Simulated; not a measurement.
Breaking the Be1–H2 bond in BeH (multiplicity 2 held). Energies count from the point at 1.347 Å.


R- and RO- levels are restricted; in cc, def2 and unpolarised 6-31G sets they are followed outwards from rest. U- levels take the lowest unrestricted solution at each point, which mixes spins at long bonds. Full CI gives the lowest state of the spin. Levels need not reach the same state.

Frozen-core correlation.

Codes used: unnamed code (Gaussian basis) for Hartree–Fock, density functionals and correlated methods.

Energies in kcal/mol.

```
R (Å)  U-PBE/cc-pVTZ  RO-r2SCAN/cc-pVTZ  U-wB97X-V/cc-pVTZ  FCI/cc-pVTZ
-----  -------------  -----------------  -----------------  -----------
1.078           18.4               18.0               18.1         18.1
1.213            3.9                3.7                3.7          3.7
1.347            0.0                0.0                0.0          0.0
1.482            2.0                2.3                2.4          2.3
1.617            7.2                7.9                8.2          7.8
1.819           17.5               19.1               19.6         18.5
2.021           28.3               31.1               31.5         29.3
2.358           42.7               48.4               46.4         42.2
2.695           50.7               54.9               52.8         47.3
3.099           54.2               57.8               54.6         48.6
3.638           55.0               59.1               54.8         48.8
4.312           55.2               59.5               54.7         48.8
5.390           55.2               59.7               54.7         48.8
```

Doubts at one or more of the structures used: a restricted determinant that unrestricted orbitals would lower (RO-r2SCAN/cc-pVTZ).

The program is a first-principles code.
